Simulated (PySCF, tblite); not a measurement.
# 2-Oxetanone, 4-methylene- (C₄H₄O₂): isotopologues and vibrational averages

Aim: rotational constants, zero-point energies and shieldings of isotopologues of 2-Oxetanone, 4-methylene- (C₄H₄O₂) (`C=C1CC(=O)O1`).

Programs: PySCF 2.14.0 with density-fitted response routines of our own, and tblite 0.8.0. All values are computed, except where a source is named. Atoms count from 0 throughout.

### 1 The molecule as given

10 atoms, charge 0, multiplicity 1; geometry from: force field or distance geometry start.

Bonds of the start (Å): C0–C1 1.26, C0–H6 1.12, C0–H7 1.06, C1–C2 1.51, C1–O5 1.39, C2–C3 1.40, C2–H8 1.11, C2–H9 1.11, C3–O4 1.26, C3–O5 1.43.

### 2 GFN2-xTB relaxation, lowest of a short conformer search

The job: settings as JSON, then the geometry in Å.

```
{"job": {"xc": "GFN2-xTB", "basis": "xTB", "kind": "relax"}, "charge": 0, "multiplicity": 1}
C     -1.722800    -0.110000     0.189700
C     -0.468100    -0.255000     0.233400
C      0.739300     0.624000     0.040600
C      1.551700    -0.516100     0.117900
O      2.746100    -0.908600     0.013700
O      0.420800    -1.267900     0.574000
H     -2.207300     0.854500    -0.109500
H     -2.387700    -0.895300     0.437600
H      0.745900     1.362900     0.869300
H      0.617700     1.130100    -0.938300
```

On the command line:

```sh
$ OMP_NUM_THREADS=1 python ens_run.py task.json out
```

This one command runs the whole study; its stages follow in the order run.

Output:

```text
step      E/eV     max force
  0    -507.61373    6.785
  1    -507.77594   11.398
  2    -508.30563    3.189
  3    -508.38693    3.043
  4    -508.47135    0.585
  5    -508.50900    0.500
  6    -508.54533    0.709
  7    -508.56336    0.486
  8    -508.57666    0.262
  9    -508.58362    0.285
 10    -508.58816    0.259
 11    -508.59164    0.252
 12    -508.59648    0.236
 13    -508.60292    0.357
 14    -508.61029    0.341
 15    -508.61675    0.225
 16    -508.62099    0.148
 17    -508.62293    0.109
 18    -508.62408    0.104
 19    -508.62499    0.098
 20    -508.62584    0.084
 21    -508.62664    0.086
 22    -508.62718    0.059
 23    -508.62746    0.054
 24    -508.62767    0.052
 25    -508.62797    0.065
 26    -508.62841    0.086
 27    -508.62893    0.084
 28    -508.62938    0.062
 29    -508.62971    0.052
 30    -508.62999    0.048
 31    -508.63027    0.053
 32    -508.63051    0.046
 33    -508.63067    0.031
 34    -508.63075    0.023
 35    -508.63079    0.016
 36    -508.63081    0.012
 37    -508.63083    0.012
 38    -508.63084    0.012
 39    -508.63086    0.013
 40    -508.63087    0.010
 41    -508.63088    0.010
 42    -508.63089    0.012
 43    -508.63090    0.009
 44    -508.63091    0.007
 45    -508.63092    0.006
 46    -508.63092    0.004
 47    -508.63092    0.003
```

Relaxing gained 1.017 eV and moved the atoms by 0.17 Å on average (rms).

### 3 Tight optimisation and Hessian

The job: settings as JSON, then the geometry in Å.

```
{"job": {"xc": "PBE0", "basis": "pcSseg-1", "grid": 2, "temperatures": [100, 400], "kind": "geom"}, "charge": 0, "multiplicity": 1}
C     -1.766686    -0.138442     0.235738
C     -0.456007    -0.199900     0.195829
C      0.716693     0.722773    -0.011194
C      1.495855    -0.568862     0.185175
O      2.630763    -0.907825     0.201528
O      0.366431    -1.324187     0.360973
H     -2.272140     0.797890     0.090886
H     -2.361725    -1.015454     0.412834
H      0.875187     1.479698     0.753791
H      0.807158     1.172926    -0.997278
```

Output:

```text
step   0  E = -8295.9003021 eV  max force = 0.59536
step   1  E = -8295.9169768 eV  max force = 0.28373
step   2  E = -8295.9185519 eV  max force = 0.03967
step   3  E = -8295.9185736 eV  max force = 0.00531
step   4  E = -8295.9185740 eV  max force = 0.00015
step   5  E = -8295.9185740 eV  max force = 0.00015
harmonic wavenumbers (cm-1): 134.6 324.0 464.7 516.3 537.8 687.7 740.3 835.7 866.1 930.5 985.9 1015.0 1053.8 1116.4 1209.0 1302.6 1404.3 1428.7 1794.8 1991.8 3097.9 3158.4 3187.8 3285.2
```

Run time: 8.1 min. Hardware: 1 thread of Intel Xeon Platinum 8488C, shared host; peak memory 0.63 GiB.

### 4 Displacements along the modes, parent

The job: settings as JSON, then the geometry in Å.

```
{"job": {"xc": "PBE0", "basis": "pcSseg-1", "grid": 2, "temperatures": [100, 400], "kind": "vib", "mass_numbers": [12, 12, 12, 12, 16, 16, 1, 1, 1, 1]}, "charge": 0, "multiplicity": 1}
C     -1.772095    -0.143025     0.236714
C     -0.456120    -0.183038     0.193208
C      0.717115     0.729225    -0.012181
C      1.499885    -0.558642     0.183388
O      2.620874    -0.931492     0.205303
O      0.353651    -1.312388     0.360058
H     -2.290945     0.798641     0.091384
H     -2.349719    -1.044335     0.416953
H      0.890652     1.486490     0.758510
H      0.822232     1.177181    -1.005054
```

Output:

```text
mode    cm-1    km/mol   phi_rrr   E(+)/cm-1  E(-)/cm-1
  1    134.62     0.84      -1.0      24.72      25.00
  2    323.99     0.68       2.1      59.15      58.92
  3    464.73     6.96       2.5      84.96      84.89
  4    516.28     5.67      -0.0      94.31      94.14
  5    537.79     4.18       7.9      97.21      96.59
  6    687.71     0.76     -36.0     122.52     125.04
  7    740.28     0.08       1.9     136.14     136.13
  8    835.71     8.36      16.5     151.17     149.94
  9    866.09    66.62      -0.6     158.85     159.01
 10    930.49   130.01    -100.7     164.18     171.42
 11    985.89     6.78       0.1     177.63     177.73
 12   1015.02    22.70     157.2     188.46     177.12
 13   1053.83   181.27    -193.2     182.94     196.86
 14   1116.41     1.47      -0.7     201.49     201.53
 15   1208.96     1.34      10.0     218.85     218.13
 16   1302.58   106.22     -79.1     231.68     237.30
 17   1404.34     7.52     -49.6     251.23     254.82
 18   1428.66    18.02     -52.4     255.46     259.25
 19   1794.82   312.81    -326.8     311.79     335.28
 20   1991.84   410.84     505.4     377.48     341.14
 21   3097.90     1.48    1321.6     607.74     512.81
 22   3158.41     0.12      -8.4     571.15     571.81
 23   3187.82     2.83    1306.0     623.25     529.36
 24   3285.18     0.10    -136.3     589.31     599.12
```

It took 8.3 min on 1 thread of Intel Xeon Platinum 8488C, shared host; peak memory 0.66 GiB.

### 5 Displacements along the modes, 2H at atom 8

The job, as its differences from that of step 4:

```diff
@@ -1,2 +1,2 @@
-{"job": {"xc": "PBE0", "basis": "pcSseg-1", "grid": 2, "temperatures": [100, 400], "kind": "vib", "mass_numbers": [12, 12, 12, 12, 16, 16, 1, 1, 1, 1]}, "charge": 0, "multiplicity": 1}
+{"job": {"xc": "PBE0", "basis": "pcSseg-1", "grid": 2, "temperatures": [100, 400], "kind": "vib", "mass_numbers": [12, 12, 12, 12, 16, 16, 1, 1, 2, 1]}, "charge": 0, "multiplicity": 1}
 C     -1.772095    -0.143025     0.236714
```

Output:

```text
mode    cm-1    km/mol   phi_rrr   E(+)/cm-1  E(-)/cm-1
  1    133.48     0.67      -1.1      24.51      24.76
  2    322.33     0.66      -2.3      58.61      58.86
  3    426.46     2.09      -4.6      78.16      78.36
  4    471.79     7.44     -10.7      85.22      85.89
  5    528.91     5.30      -1.6      95.28      95.40
  6    687.54     0.81      35.7     125.00     122.50
  7    740.11     0.10      -1.9     136.10     136.11
  8    780.45     4.74     -15.4     140.02     141.21
  9    863.51    59.77       2.1     158.31     158.05
 10    908.43    23.83      20.5     164.29     162.79
 11    932.00   120.28    -103.6     164.30     171.77
 12    956.13    16.83     -20.9     171.46     172.98
 13   1009.25    11.35    -125.5     177.20     186.22
 14   1054.59   180.22    -165.9     184.03     195.97
 15   1177.08     2.53      13.2     213.54     212.60
 16   1270.76     1.23     -25.3     228.30     230.16
 17   1305.24   124.70      55.4     236.93     233.01
 18   1409.74     0.24     -83.5     251.09     257.13
 19   1794.47   312.07     328.8     335.29     311.66
 20   1991.33   409.93    -506.5     341.00     377.43
 21   2300.28     1.71    1213.7     460.62     373.53
 22   3129.67     0.75    1948.0     638.90     499.11
 23   3187.82     2.82   -1306.0     529.36     623.25
 24   3285.18     0.10    -136.3     589.31     599.12
```

Wall time 8.1 min (1 thread of Intel Xeon Platinum 8488C, shared host); peak memory 0.64 GiB.

### 6 Vibrational averages by isotopologue

The job: settings as JSON, then the geometry in Å.

```
{"job": {"xc": "PBE0", "basis": "pcSseg-1", "grid": 2, "temperatures": [100, 400], "kind": "iso"}, "charge": 0, "multiplicity": 1}
C     -1.772095    -0.143025     0.236714
C     -0.456120    -0.183038     0.193208
C      0.717115     0.729225    -0.012181
C      1.499885    -0.558642     0.183388
O      2.620874    -0.931492     0.205303
O      0.353651    -1.312388     0.360058
H     -2.290945     0.798641     0.091384
H     -2.349719    -1.044335     0.416953
H      0.890652     1.486490     0.758510
H      0.822232     1.177181    -1.005054
```

Output:

```text
parent
  Be/MHz 12304.927 2806.661 2319.318
  B0/MHz 12206.635 2793.236 2307.135
  ZPE/cm-1 16034.7
  <sigma>(0 K)/ppm 90.387 25.521 137.894 15.411 -118.812 -55.814 26.377 25.725 27.264 27.263
2H at atom 8
  Be/MHz 11198.209 2795.267 2284.454
  B0/MHz 11111.206 2781.929 2272.454
  ZPE/cm-1 15333.3
  <sigma>(0 K)/ppm 90.358 25.557 138.112 15.396 -119.063 -56.148 26.376 25.724 27.381 27.277
```

Rotational constants (MHz) at equilibrium and in the ground state:

| isotopologue | Be | B0 | zero-point change (cm⁻¹) |
| --- | --- | --- | --- |
| parent | 12304.9, 2806.7, 2319.3 | 12206.6, 2793.2, 2307.1 | 0.0 |
| 2H at atom 8 | 11198.2, 2795.3, 2284.5 | 11111.2, 2781.9, 2272.5 | -701.4 |

Shieldings of the first species (ppm): at equilibrium, the vibrational parts at 0 K, and the averages:

| atom | equilibrium | anharmonic | harmonic | 0 K | 100 K | 400 K |
| --- | --- | --- | --- | --- | --- | --- |
| C0 | 93.60 | -0.48 | -2.73 | 90.39 | 90.39 | 90.18 |
| C1 | 28.43 | -0.89 | -2.01 | 25.52 | 25.51 | 25.24 |
| C2 | 141.82 | -1.40 | -2.52 | 137.89 | 137.85 | 137.28 |
| C3 | 17.15 | -0.48 | -1.26 | 15.41 | 15.39 | 15.15 |
| O4 | -110.06 | -1.81 | -6.94 | -118.81 | -118.77 | -119.08 |
| O5 | -44.58 | -4.46 | -6.77 | -55.81 | -55.81 | -56.29 |
| H6 | 26.82 | -0.04 | -0.40 | 26.38 | 26.38 | 26.36 |
| H7 | 26.15 | -0.04 | -0.39 | 25.73 | 25.72 | 25.72 |
| H8 | 27.87 | -0.13 | -0.49 | 27.26 | 27.26 | 27.24 |
| H9 | 27.88 | -0.13 | -0.49 | 27.26 | 27.26 | 27.24 |

Isotope effects on the shieldings at 0 K (ppb; positive means more shielded):

| atom | 2H at atom 8 |
| --- | --- |
| C0 | -29 |
| C1 | 35 |
| C2 | 218 |
| C3 | -16 |
| O4 | -250 |
| O5 | -333 |
| H6 | 0 |
| H7 | -1 |
| H8 | 117 |
| H9 | 14 |

### 7 Tight optimisation and Hessian, grid 1; hess_step 0.002

The job: settings as JSON, then the geometry in Å.

```
{"job": {"xc": "PBE0", "basis": "pcSseg-1", "grid": 1, "temperatures": [100, 400], "hess_step": 0.002, "kind": "geom"}, "charge": 0, "multiplicity": 1}
C     -1.766686    -0.138442     0.235738
C     -0.456007    -0.199900     0.195829
C      0.716693     0.722773    -0.011194
C      1.495855    -0.568862     0.185175
O      2.630763    -0.907825     0.201528
O      0.366431    -1.324187     0.360973
H     -2.272140     0.797890     0.090886
H     -2.361725    -1.015454     0.412834
H      0.875187     1.479698     0.753791
H      0.807158     1.172926    -0.997278
```

Output:

```text
step   0  E = -8295.9005264 eV  max force = 0.60107
step   1  E = -8295.9173057 eV  max force = 0.28106
step   2  E = -8295.9188674 eV  max force = 0.03906
step   3  E = -8295.9188884 eV  max force = 0.00503
step   4  E = -8295.9188887 eV  max force = 0.00204
step   5  E = -8295.9188887 eV  max force = 0.00204
harmonic wavenumbers (cm-1): 136.5 323.2 470.1 518.0 537.5 687.9 739.7 835.9 866.6 930.8 987.6 1015.2 1053.3 1118.4 1211.4 1302.7 1404.6 1431.1 1795.5 1989.9 3098.5 3159.0 3187.7 3285.0
```

Wall time 4.7 min (1 thread of Intel Xeon Platinum 8488C, shared host); peak memory 0.45 GiB.

### 8 Displacements along the modes, grid 1; hess_step 0.002; parent

The job: settings as JSON, then the geometry in Å.

```
{"job": {"xc": "PBE0", "basis": "pcSseg-1", "grid": 1, "temperatures": [100, 400], "hess_step": 0.002, "kind": "vib", "mass_numbers": [12, 12, 12, 12, 16, 16, 1, 1, 1, 1]}, "charge": 0, "multiplicity": 1}
C     -1.772115    -0.143016     0.236279
C     -0.456120    -0.182540     0.193819
C      0.717206     0.729323    -0.012267
C      1.499817    -0.558764     0.183080
O      2.620663    -0.931994     0.202758
O      0.353397    -1.311648     0.363336
H     -2.291636     0.798010     0.089433
H     -2.349259    -1.044543     0.417002
H      0.891060     1.485562     0.759432
H      0.822518     1.178226    -1.004589
```

Output:

```text
mode    cm-1    km/mol   phi_rrr   E(+)/cm-1  E(-)/cm-1
  1    136.49     0.84      -0.0      26.60      23.79
  2    323.20     0.69      -4.2      57.78      60.02
  3    470.06     7.22       0.1      86.79      84.48
  4    518.01     5.42      -3.9      96.13      92.94
  5    537.55     4.18       8.4      97.18      96.52
  6    687.94     0.76     -35.9     122.51     125.13
  7    739.68     0.14       1.4     134.62     137.70
  8    835.92     8.13      17.6     151.83     149.34
  9    866.58    66.73      -0.1     158.49     159.54
 10    930.82   129.70     -98.6     164.62     171.07
 11    987.62     6.73       1.9     176.86     179.06
 12   1015.16    23.88     158.2     188.55     177.08
 13   1053.27   180.85    -191.9     183.06     196.53
 14   1118.40     1.44       4.5     201.93     201.74
 15   1211.44     1.41     -10.7     218.04     219.68
 16   1302.68   105.94      77.6     237.42     231.62
 17   1404.62     6.53     -56.5     251.16     254.98
 18   1431.08    19.03     -51.3     255.78     259.63
 19   1795.48   315.92    -326.1     311.92     335.39
 20   1989.91   407.78     511.3     377.49     340.71
 21   3098.53     1.48    1325.3     607.95     512.85
 22   3158.98     0.12     -24.5     570.23     572.97
 23   3187.71     2.83    1308.8     623.41     529.27
 24   3284.97     0.09    -142.6     588.78     599.70
```

It took 5.4 min on 1 thread of Intel Xeon Platinum 8488C, shared host; peak memory 0.55 GiB.

### 9 Displacements along the modes, grid 1; hess_step 0.002; 2H at atom 8

The job, as its differences from that of step 8:

```diff
@@ -1,2 +1,2 @@
-{"job": {"xc": "PBE0", "basis": "pcSseg-1", "grid": 1, "temperatures": [100, 400], "hess_step": 0.002, "kind": "vib", "mass_numbers": [12, 12, 12, 12, 16, 16, 1, 1, 1, 1]}, "charge": 0, "multiplicity": 1}
+{"job": {"xc": "PBE0", "basis": "pcSseg-1", "grid": 1, "temperatures": [100, 400], "hess_step": 0.002, "kind": "vib", "mass_numbers": [12, 12, 12, 12, 16, 16, 1, 1, 2, 1]}, "charge": 0, "multiplicity": 1}
 C     -1.772115    -0.143016     0.236279
```

Output:

```text
mode    cm-1    km/mol   phi_rrr   E(+)/cm-1  E(-)/cm-1
  1    135.54     0.67      -0.6      23.77      26.23
  2    321.63     0.67       4.4      59.72      57.51
  3    431.35     1.99      -4.3      80.10      77.82
  4    473.70     7.61     -11.2      86.38      85.28
  5    528.47     5.26      -0.3      95.78      94.76
  6    687.78     0.80      35.6     125.09     122.49
  7    739.47     0.18       1.5     134.61     137.62
  8    781.65     4.62     -16.7     139.44     142.20
  9    864.09    60.14      -1.3     157.79     158.80
 10    909.36    24.36     -20.1     162.65     164.74
 11    932.51   118.61    -101.1     164.62     171.60
 12    957.50    17.99      19.5     173.32     171.56
 13   1009.91    11.69    -125.7     177.75     185.91
 14   1054.16   179.80     164.2     195.52     184.31
 15   1176.82     2.70      -5.8     212.41     213.75
 16   1272.25     1.52     -22.3     227.81     231.01
 17   1305.77   124.13     -52.4     233.34     236.80
 18   1409.67     0.24     -85.7     251.01     257.14
 19   1795.13   315.17     328.2     335.40     311.79
 20   1989.40   406.90    -512.5     340.58     377.44
 21   2300.61     1.71    1216.4     460.53     373.71
 22   3130.51     0.74    1951.7     639.57     498.85
 23   3187.71     2.82   -1308.8     529.27     623.41
 24   3284.97     0.09    -142.6     588.78     599.70
```

Wall time 5.4 min (1 thread of Intel Xeon Platinum 8488C, shared host); peak memory 0.55 GiB.

### 10 Vibrational averages by isotopologue, second settings

The job: settings as JSON, then the geometry in Å.

```
{"job": {"xc": "PBE0", "basis": "pcSseg-1", "grid": 1, "temperatures": [100, 400], "hess_step": 0.002, "kind": "iso"}, "charge": 0, "multiplicity": 1}
C     -1.772115    -0.143016     0.236279
C     -0.456120    -0.182540     0.193819
C      0.717206     0.729323    -0.012267
C      1.499817    -0.558764     0.183080
O      2.620663    -0.931994     0.202758
O      0.353397    -1.311648     0.363336
H     -2.291636     0.798010     0.089433
H     -2.349259    -1.044543     0.417002
H      0.891060     1.485562     0.759432
H      0.822518     1.178226    -1.004589
```

Output:

```text
parent
  Be/MHz 12304.47 2806.713 2319.348
  B0/MHz 12206.603 2793.179 2307.063
  ZPE/cm-1 16043.1
  <sigma>(0 K)/ppm 90.388 25.518 137.880 15.395 -118.854 -55.819 26.377 25.725 27.259 27.264
2H at atom 8
  Be/MHz 11198.489 2795.247 2284.559
  B0/MHz 11112.225 2781.779 2272.493
  ZPE/cm-1 15340.0
  <sigma>(0 K)/ppm 90.359 25.553 138.103 15.381 -119.103 -56.151 26.377 25.724 27.376 27.279
```

It took 16 min on 1 thread of Intel Xeon Platinum 8488C, shared host; peak memory 0.66 GiB. This counts the runs that the step sums up.

Rotational constants (MHz) at equilibrium and in the ground state:

| isotopologue | Be | B0 | zero-point change (cm⁻¹) |
| --- | --- | --- | --- |
| parent | 12304.5, 2806.7, 2319.3 | 12206.6, 2793.2, 2307.1 | 0.0 |
| 2H at atom 8 | 11198.5, 2795.2, 2284.6 | 11112.2, 2781.8, 2272.5 | -703.1 |

Shieldings of the first species (ppm): at equilibrium, the vibrational parts at 0 K, and the averages:

| atom | equilibrium | anharmonic | harmonic | 0 K | 100 K | 400 K |
| --- | --- | --- | --- | --- | --- | --- |
| C0 | 93.60 | -0.47 | -2.74 | 90.39 | 90.39 | 90.18 |
| C1 | 28.43 | -0.91 | -2.00 | 25.52 | 25.50 | 25.24 |
| C2 | 141.82 | -1.42 | -2.52 | 137.88 | 137.84 | 137.27 |
| C3 | 17.15 | -0.49 | -1.26 | 15.40 | 15.38 | 15.14 |
| O4 | -110.03 | -1.89 | -6.93 | -118.85 | -118.82 | -119.18 |
| O5 | -44.66 | -4.40 | -6.76 | -55.82 | -55.81 | -56.33 |
| H6 | 26.82 | -0.03 | -0.41 | 26.38 | 26.38 | 26.36 |
| H7 | 26.15 | -0.04 | -0.39 | 25.73 | 25.72 | 25.72 |
| H8 | 27.87 | -0.13 | -0.48 | 27.26 | 27.26 | 27.24 |
| H9 | 27.88 | -0.13 | -0.48 | 27.26 | 27.26 | 27.24 |

Isotope effects on the shieldings at 0 K (ppb; positive means more shielded):

| atom | 2H at atom 8 |
| --- | --- |
| C0 | -28 |
| C1 | 36 |
| C2 | 223 |
| C3 | -15 |
| O4 | -249 |
| O5 | -332 |
| H6 | 0 |
| H7 | -1 |
| H8 | 118 |
| H9 | 14 |

### 11 What came out

| quantity | value |
| --- | --- |
| point group | Cs |
| B0 of the first species | 12206.6, 2793.2, 2307.1 MHz |
| zero-point energy | 16035 cm⁻¹ |
| zero-point change of σ(O5) | -11.23 ppm |

**Reading.** Zero-point motion changes the shielding of O5 most, by -11.23 ppm. The largest secondary isotope effect is -333 ppb on O5, 3 bonds from the change (2H at atom 8). The job flags a low mode; perturbation theory is less sure for low modes.
